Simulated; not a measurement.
Species: CN, SMILES `[C]#N` (charge 0, multiplicity 2).

Q: Give a relaxed geometry from the program with PBE-D3(BJ)/def2-TZVP.

A: The end point of this relaxation (a diatomic, so the bond length fixes the geometry).
Z-matrix (Å, degrees):
```
C
N 1 1.1744
```
